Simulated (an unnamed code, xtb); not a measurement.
# C2HS−: which of two structures lies lower

Structure a: a singlet given by its coordinates. Structure b: `[C-]#CS`, a singlet. Both are isolated ions in the gas phase, relaxed with BLYP-D3(BJ)/def2-SVPD.

a (Å):

```yaml
atoms:
  - { symbol: C, position_ang: [-0.2009, 0.3298, 0.1305] }
  - { symbol: C, position_ang: [0.5126, -0.6605, -0.3656] }
  - { symbol: S, position_ang: [-0.5008, -1.9693, 0.4274] }
  - { symbol: H, position_ang: [1.3912, -0.8019, -1.0119] }
```

Close contacts (Å): C1–C2 1.32, C1–S3 2.34, C2–S3 1.84, C2–H4 1.10.

b (Å):

```xyz
4

C     0.8583   -0.3165    1.4859
C     0.4027    0.0564    0.3665
S    -0.2652    0.8040   -1.0398
H    -0.1901   -0.2141   -1.9723
```

Question: Estimate E(b) − E(a) at the level CCSD(T)/def2-TZVPPD.

Answer: Calculated at CCSD(T)/def2-TZVPPD: E(b) − E(a) = −13.3 kJ/mol, so structure b lies lower.

How the difference moves with the method:

| level | geometry | E(b) − E(a) (kJ/mol) | departure from the last row (kJ/mol) | job, with rough time for the two |
| --- | --- | --- | --- | --- |
| BLYP-D3(BJ)/def2-SVPD | BLYP-D3(BJ)/def2-SVPD | +0.7 | +14.1 | optimisation, 27 s |
| HF/def2-TZVPPD | BLYP-D3(BJ)/def2-SVPD | −9.8 | +3.5 | part of the CCSD(T) run |
| MP2/def2-TZVPPD | BLYP-D3(BJ)/def2-SVPD | −29.5 | −16.2 | part of the CCSD(T) run |
| CCSD(T)/def2-TZVPPD | BLYP-D3(BJ)/def2-SVPD | −13.3 |  | single point, 48 s |

BLYP-D3(BJ)/def2-SVPD finds them nearly level. The largest departure from CCSD(T)/def2-TZVPPD is that of MP2/def2-TZVPPD, 16.2 kJ/mol. Levels run at GFN2-xTB geometries aren't shown.

With harmonic frequencies from BLYP-D3(BJ)/def2-SVPD (ideal gas, rigid rotor, one conformer each, 298.15 K, 1 atm): the zero-point term adds −5.0 kJ/mol; ΔH is −17.3 and ΔG −18.0 kJ/mol.

The T1 diagnostic of structure a is large, so the coupled-cluster value is less sure. The correlated steps freeze 7 core orbitals. Programs: unnamed code; the last row on 1 thread of Intel(R) Xeon(R) Processor @ 2.50GHz (Skylake/Cascade Lake) on a shared host.

Run times: on one thread of Intel Xeon at 2.5 GHz (Skylake/Cascade Lake). The machines were shared, so the times are rough. The unnamed code was a development build.
